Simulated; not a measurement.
Input file:

```yaml
crystal:
  periodic: [false, false, false]
  atoms:
    - {symbol: W, position_ang: [0.000000, 0.000000, 1.465500]}
    - {symbol: O, position_ang: [0.000000, 0.000000, -0.246100]}
    - {symbol: H, position_ang: [0.000000, 0.000000, -1.219400]}
basis:
  gaussian: {orbitals: def2-SVP}
total_charge: 1
magnetization: {spin_polarized: false, initial_magnetization: 2}
correlation: {method: mp2, electrons: valence}
output: {forces: true}
```

```sh
$ dft run in.yaml --threads 1 --pin off --events-out ev --progress --plain --max-ram 2393MiB
```

The program prints:

```
498 factors; integrals over basis functions are off by at most 1.1e-3 eV
mean field evaluation 1: about -3840.7340 eV, gradient 6.4e1 eV
mean field evaluation 2: about -3840.8162 eV, gradient 6.3e1 eV
mean field evaluation 4: about -3848.3794 eV, gradient 4.5e0 eV
mean field evaluation 8: about -3848.5380 eV, gradient 1.0e0 eV
mean field evaluation 16: about -3848.5675 eV, gradient 1.3e-6 eV
mean field evaluation 32: about -3848.0034 eV, gradient 1.5e-6 eV
mean field evaluation 64: about -3848.2215 eV, gradient 1.7e-1 eV
mean field evaluation 96: about -3848.5345 eV, gradient 5.6e-1 eV
mean field evaluation 128: about -3847.9059 eV, gradient 9.3e0 eV
mean field evaluation 160: about -3848.5455 eV, gradient 4.7e-1 eV
mean field evaluation 192: about -3847.7385 eV, gradient 3.8e0 eV
mean field evaluation 224: about -3839.8687 eV, gradient 6.4e1 eV
mean field evaluation 256: about -3841.6549 eV, gradient 1.2e0 eV
mean field evaluation 288: about -3847.9915 eV, gradient 8.5e-1 eV
mean field evaluation 320: about -3848.5675 eV, gradient 8.4e-4 eV
mean field -3848.56754624 eV, -141.4322486715 hartree, gradient 2.0e-6 eV, S^2 2.000000; 21 other end points of the search recorded, 0 dependent functions left out
mean field evaluation 352: about -3849.0330 eV, gradient 5.4e-3 eV
unrestricted determinant -3849.03299802 eV, -141.4493537089 hartree, S^2 2.9020
1 core orbitals not correlated: weight in the atoms' cores, before any rotation towards them, 1.000 or more for the frozen orbitals, at most 0.000 for the correlated occupied ones
reference -3848.56754624 eV, -141.4322486715 hartree; 11, 9 occupied and 39, 41 virtual orbitals, 498 factors
second order -11.47729282 eV of doubles, -0.07182635 eV of singles
the calculation of the forces begins
Total energy: -3860.11666541 eV, -141.8566709726 hartree
Atom 0 at     0.000000     0.000000     1.465500 Å, force     0.000000     0.000000    -0.144297 eV/Å
Atom 1 at     0.000000     0.000000    -0.246100 Å, force    -0.000000    -0.000000     0.662579 eV/Å
Atom 2 at     0.000000     0.000000    -1.219400 Å, force    -0.000000    -0.000000    -0.518282 eV/Å
Dipole moment:     0.000000     0.000000    -0.208228 e Å
```

Forces (eV/Å):
```
W    0.000  0.000 -0.144
O    0.000  0.000  0.663
H    0.000  0.000 -0.518
```

Ran on 1 thread of Arm Neoverse V2, shared host: 3.5 s wall, 0.09 GiB peak host memory.
